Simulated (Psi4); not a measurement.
**PH2 (SMILES [PH2]): UMP2/6-31G(d) (density fitting, density fitting for correlation, Cartesian functions)**

What is the adiabatic doublet–quartet gap of PH2 at UMP2/6-31G* (density fitting, density fitting for correlation, Cartesian functions)? 

Program for the calculation: Psi4 1.11.

2 further runs of the same task are left out: 1 that didn't finish, 1 set aside as unsound or not needed.

### Step 1. Starting point

PH2: 3 atoms, total charge 0, spin state doublet. As SMILES, `[PH2]`. The shape is that of a GFN2-xTB optimisation. The run starts from this shape.

Bond lengths: P1–H2 1.392 Å, P1–H3 1.392 Å. Angles: H2–P1–H3 91.4°.

### Step 2. A structure relaxation at UMP2/6-31G(d) (density fitting, density fitting for correlation, Cartesian functions)

run.py reads:

```python
import psi4

psi4.set_memory(1600000000)
psi4.set_num_threads(1)
psi4.set_output_file('h2p.out', False)

mol = psi4.geometry("""
0 2
P      0.514470    -0.302750     0.252680
H      0.111510     1.027360     0.172420
H     -0.625980    -0.724620    -0.425100
units angstrom
""")

psi4.set_options(dict(basis='6-31G*', reference='uhf', scf_type='df', freeze_core=True, mp2_type='df', geom_maxiter=50))

energy_value = psi4.optimize('mp2', molecule=mol)
print(f'total energy {energy_value:.8f} hartree = {energy_value * 27.211386:.5f} eV')
mol.save_xyz_file('final.xyz', False)
```

On the command line:

```sh
$ python run.py
```

h2p.out:

```text
[...]
  Running in cs symmetry.
[...]
  Nuclear repulsion =   11.669271134122123
[...]
  Multiplicity = 2
[...]
  Nalpha       = 9
  Nbeta        = 8
[...]
    Number of basis functions: 23
[...]
   @DF-UHF iter   1:  -341.82918944273416   -4.45704e-01   7.09571e-03 DIIS/ADIIS
[...]
	Warning: cc_lambda option is changed to TRUE
	For this residual convergence, default PCG convergence is:     1.00e-07
[...]
	DF-SCS-MP2 Total Energy (a.u.)     :  -341.93873642387501
	DF-SOS-MP2 Total Energy (a.u.)     :  -341.94080659552884
[...]
	Warning: cc_lambda option is changed to TRUE
	For this residual convergence, default PCG convergence is:     1.00e-07
[...]
   @DF-UHF iter  11:  -341.84943935873918   -5.68434e-14   2.75144e-11 DIIS
[...]
   @S^2 Observed:                7.626224752E-01
[...]
    Orbital Energies [Eh]
    ---------------------
    Alpha Occupied:
       1Ap   -79.947487     2Ap    -7.500514     1App   -5.404694
       3Ap    -5.391647     4Ap    -5.389811     5Ap    -0.858604
       6Ap    -0.526962     7Ap    -0.428817     2App   -0.374908
    Alpha Virtual:
       8Ap     0.162448     9Ap     0.218161    10Ap     0.374651
      11Ap     0.439632     3App    0.441723    12Ap     0.461561
       4App    0.878474     5App    0.885193    13Ap     0.889199
      14Ap     0.905954    15Ap     0.952264    16Ap     1.251646
      17Ap     1.445427    18Ap     3.772085
[...]
  @DF-UHF Final Energy:  -341.84943935873918
   => Energetics <=
    Nuclear Repulsion Energy =             11.4417896588626959
    One-Electron Energy =                -495.4672025409297476
    Two-Electron Energy =                 142.1759735233278832
    Total Energy =                       -341.8494393587391187
  UHF NO Occupations:
  HONO-2 :    6 Ap 1.9993068
  HONO-1 :    7 Ap 1.9945364
[...]
 Multipole Moments:
 ------------------------------------------------------------------------------------
     Multipole            Electronic (a.u.)      Nuclear  (a.u.)        Total (a.u.)
 ------------------------------------------------------------------------------------
 L = 1.  Multiply by 2.5417464519 to convert [e a0] to [Debye]
 Dipole X            :          1.2857682           -1.5740042           -0.2882360
 Dipole Y            :         -0.6829753            0.8360809            0.1531056
 Dipole Z            :          0.0000000            0.0000000            0.0000000
 Magnitude           :                                                    0.3263760
[...]
	Warning: cc_lambda option is changed to TRUE
	For this residual convergence, default PCG convergence is:     1.00e-07
[...]
	DF-SCS-MP2 Total Energy (a.u.)     :  -341.93953555090911
	DF-SOS-MP2 Total Energy (a.u.)     :  -341.94166144758270
	DF-SCS(N)-MP2 Total Energy (a.u.)  :  -341.87567098038653
[...]
	DF-MP2 Total Energy (a.u.)         :  -341.93528375756182
[...]
    Final optimized geometry and variables:
    Molecular point group: cs
    Full point group: Cs
    Geometry (in Angstrom), charge = 0, multiplicity = 2:
    P            0.052940487695    -0.028120972415     0.000000000000
    H           -0.332285291109     1.338090804154     0.000000000000
    H           -1.294749177667    -0.473841277818     0.000000000000
[...]
```

On the terminal:

```text
Optimizer: Optimization complete!
total energy -341.93528376 hartree = -9304.53299 eV
```

It took 8.1 s on 1 thread of Intel Xeon Platinum 8259CL at 2.50GHz (Skylake/Cascade Lake), shared host; peak memory 0.62 GiB.

Step by step:

```tsv
step	energy from the first frame kept (eV)	largest force (eV/Å)
0	0.0000	0.7789
1	-0.0183	0.0675
2	-0.0187	0.0106
```

After the run. Bond lengths: P1–H2 1.419 Å, P1–H3 1.419 Å. Angles: H2–P1–H3 92.6°.

### Step 3. The quartet

job.inp reads:

```
memory 1.6 GB

molecule system {
  0 4
  P
  H 1 R2
  H 1 R3 2 A3

  R2 = 1.392125
  R3 = 1.392116
  A3 = 91.39496
}

set {
  basis 6-31G*
  reference uhf
  scf_type df
  freeze_core true
  mp2_type df
  geom_maxiter 50
}

E, wfn = opt("mp2", return_wfn=True)
print_variables()
```

On the command line:

```sh
$ psi4 -n 1 job.inp job.out
```

job.out:

```text
[...]
  Running in cs symmetry.
[...]
  Nuclear repulsion =   11.669268572262514
[...]
  Multiplicity = 4
[...]
  Nalpha       = 10
  Nbeta        = 7
[...]
    Number of basis functions: 23
[...]
   @DF-UHF iter   1:  -341.61612386301391   -2.32639e-01   6.82472e-03 ADIIS/DIIS
[...]
	Warning: cc_lambda option is changed to TRUE
	For this residual convergence, default PCG convergence is:     1.00e-07
[...]
	DF-SCS-MP2 Total Energy (a.u.)     :  -341.70154439066954
	DF-SOS-MP2 Total Energy (a.u.)     :  -341.70176132432414
[...]
	Warning: cc_lambda option is changed to TRUE
	For this residual convergence, default PCG convergence is:     1.00e-07
[...]
	Warning: cc_lambda option is changed to TRUE
	For this residual convergence, default PCG convergence is:     1.00e-07
[...]
	Warning: cc_lambda option is changed to TRUE
	For this residual convergence, default PCG convergence is:     1.00e-07
[...]
	Warning: cc_lambda option is changed to TRUE
	For this residual convergence, default PCG convergence is:     1.00e-07
[...]
   @DF-UHF iter  11:  -341.76316554015500   -5.68434e-14   5.81839e-11 DIIS
[...]
   @S^2 Observed:                3.769565590E+00
[...]
    Orbital Energies [Eh]
    ---------------------
    Alpha Occupied:
       1Ap   -79.957712     2Ap    -7.510195     1App   -5.411493
       3Ap    -5.411493     4Ap    -5.397143     5Ap    -0.851618
       6Ap    -0.495052     7Ap    -0.474676     2App   -0.384972
       8Ap    -0.384972
    Alpha Virtual:
       9Ap     0.182259    10Ap     0.354259     3App    0.437305
      11Ap     0.437305    12Ap     0.448094    13Ap     0.852630
       4App    0.852630     5App    0.878447    14Ap     0.878447
      15Ap     0.894452    16Ap     0.960884    17Ap     1.342586
      18Ap     3.762355
[...]
  @DF-UHF Final Energy:  -341.76316554015500
   => Energetics <=
    Nuclear Repulsion Energy =              7.5562422393182125
    One-Electron Energy =                -487.6439617779248010
    Two-Electron Energy =                 138.3245539984515062
    Total Energy =                       -341.7631655401550574
  UHF NO Occupations:
  HONO-2 :    7 Ap 1.0000000
  HONO-1 :    2App 1.0000000
[...]
 Multipole Moments:
 ------------------------------------------------------------------------------------
     Multipole            Electronic (a.u.)      Nuclear  (a.u.)        Total (a.u.)
 ------------------------------------------------------------------------------------
 L = 1.  Multiply by 2.5417464519 to convert [e a0] to [Debye]
 Dipole X            :          0.0000000            0.0000000            0.0000000
 Dipole Y            :         -0.0000052            0.0000066            0.0000014
 Dipole Z            :         -2.7768536            2.5123002           -0.2645534
 Magnitude           :                                                    0.2645534
[...]
	Warning: cc_lambda option is changed to TRUE
	For this residual convergence, default PCG convergence is:     1.00e-07
[...]
	DF-SCS-MP2 Total Energy (a.u.)     :  -341.83344170694630
	DF-SOS-MP2 Total Energy (a.u.)     :  -341.83424809980778
	DF-SCS(N)-MP2 Total Energy (a.u.)  :  -341.78777824084375
[...]
	DF-MP2 Total Energy (a.u.)         :  -341.83182892122335
[...]
    Final optimized geometry and variables:
    Molecular point group: cs
    Full point group: C_inf_v
    Geometry (in Angstrom), charge = 0, multiplicity = 4:
    P
    H             1          R2
    H             1          R3      2          A3
    A3        =  179.9997101190
    R2        =    4.1914595846
    R3        =    1.4255179618
  Variable Map:
  ----------------------------------------------------------------------------
  "CURRENT CORRELATION ENERGY"           =>      -0.068663381068
[...]
```

Standard output:

```text
Optimizer: Optimization complete!
```

Run time: 56 s. Hardware: 1 thread of Intel Xeon Platinum 8259CL at 2.50GHz (Skylake/Cascade Lake), shared host; peak memory 0.62 GiB.

Steps, from the record of the run:

```tsv
step	energy from the first frame kept (eV)	largest force (eV/Å)
0	0.0000	2.9300
2	-0.3134	0.2295
4	-0.3932	3.6178
6	-1.6901	4.9225
8	-2.9258	1.4538
10	-3.4708	0.6039
12	-3.5433	0.1119
14	-3.5517	0.0758
16	-3.5546	0.0245
18	-3.5470	0.0436
20	-3.5568	0.0934
22	-3.5546	0.0481
24	-3.5570	0.0358
26	-3.5553	0.0334
28	-3.5569	0.0554
29	-3.5570	0.0018
```

After the run. Bond lengths: P1–H3 1.426 Å.

### Step 4. Outcome

Level: UMP2/6-31G* (density fitting, density fitting for correlation, Cartesian functions), 5 core orbitals frozen.

| quantity | value |
| --- | --- |
| doublet: total energy at the end | -341.93528 Eh |
| doublet: HOMO energy (Hartree–Fock orbitals) (highest over α and β) | -10.20 eV |
| doublet: LUMO energy (Hartree–Fock orbitals) (lowest over α and β) | 1.10 eV |
| doublet: correlation energy (5 core orbitals frozen) | -85.8 mEh |
| doublet: ⟨S²⟩ of the reference determinant | 0.763 |
| quartet: total energy at the end | -341.83183 Eh |
| quartet: HOMO energy (Hartree–Fock orbitals) (highest over α and β) | -10.48 eV |
| quartet: LUMO energy (Hartree–Fock orbitals) (lowest over α and β) | 1.36 eV |
| quartet: correlation energy (5 core orbitals frozen) | -68.7 mEh |
| quartet: ⟨S²⟩ of the reference determinant | 3.770 |
| adiabatic energy of the quartet above the doublet (no zero-point term) | 2.815 eV |

What this shows: The adiabatic energy of the quartet above the doublet (no zero-point term) is 2.82 eV (272 kJ/mol). The second species lost a bond as it relaxed, so this leads to another structure. The optimisation (doublet) took 3 steps and changed the energy by -0.019 eV. The optimisation (quartet) took 30 steps and changed the energy by -3.557 eV. Bonds broke or formed on the way.
